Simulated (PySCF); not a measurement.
# Dipole moment and polarisability of `CO[C@H](C)C#P`

Species: C₄H₇OP.
Cartesian coordinates in Å at the GFN2-xTB level; atoms count from 1:
```
atom  x, y, z in Å
C1     1.8567   -0.5562    0.1429
O2     0.5606   -0.7428   -0.3595
C3    -0.4140    0.1118    0.2225
C4    -1.7856   -0.3515   -0.2733
C5    -0.1990    1.5065   -0.1289
P6     0.0649    2.9732   -0.5618
H7     1.8940   -0.7391    1.2254
H8     2.4899   -1.2787   -0.3680
H9     2.2266    0.4572   -0.0554
H10   -0.3678    0.0165    1.3261
H11   -2.5680    0.2636    0.1633
H12   -1.9391   -1.3902    0.0053
H13   -1.8235   -0.2697   -1.3563
```

Level: B3LYP/def2-SVPD (PySCF), static field, nuclei fixed, core orbitals frozen in the response. The polarisability tensor in these axes (au):

```
x   75.16  2.60  0.35
y    2.60 98.90 -7.78
z    0.35 -7.78 63.44
```

Question: Diagonalise the tensor; give its mean and Δα, where Δα² is half the sum of the squared differences of the eigenvalues.

Answer: Principal values 61.75, 74.98 and 100.77 au; mean 79.17 au = 11.73 Å³ = 13.05 × 10⁻⁴⁰ C²·m²/J; Δα = 34.37 au (43 % of the mean).

Question: What is the dipole moment, and where does it point?

Answer: (0.05, -0.18, 1.02) D, 1.04 D in size, pointing from the negative to the positive side. Measured along this direction, the outermost atoms are H13 at the negative end and H7 at the positive end.

Question: What depolarisation ratio follows for Rayleigh scattering of linearly polarised light, taking the static tensor?

Answer: ρ = 3Δα²/(45ᾱ² + 4Δα²) = 3544.6/(282043 + 4726.1) = 0.0124.

Question: Molar refractivity from α?

Answer: Lorentz–Lorenz: R = (4π/3)N_A α = 2.5225 cm³/(mol·Å³) × 11.73 Å³ = 29.6 cm³/mol, in the limit of long wavelengths.

Question: What would n − 1 = 2πNα be for an ideal gas of these molecules at 298.15 K and 1 atm, electronic part alone?

Answer: N = p/kT = 2.4615 × 10¹⁹ cm⁻³, so n − 1 = 2π × N × 11.73 × 10⁻²⁴ cm³ = 1814 × 10⁻⁶ at long wavelengths.

Question: Orientational against electronic polarisability at 500 K (dilute gas, rigid molecules)?

Answer: In Gaussian units μ²/3kT = 5.23 Å³ against 11.73 Å³, a ratio of 0.45; the Debye molar polarisation (4π/3)N_A(α + μ²/3kT) is 42.8 cm³/mol, leaving out the vibrational part.

Geometry: GFN2-xTB, one conformer, isolated molecule.

The TDDFT B3LYP/def2-SVPD run behind this (13 atoms in its input) took 57 s of wall time on one thread (processor not recorded).
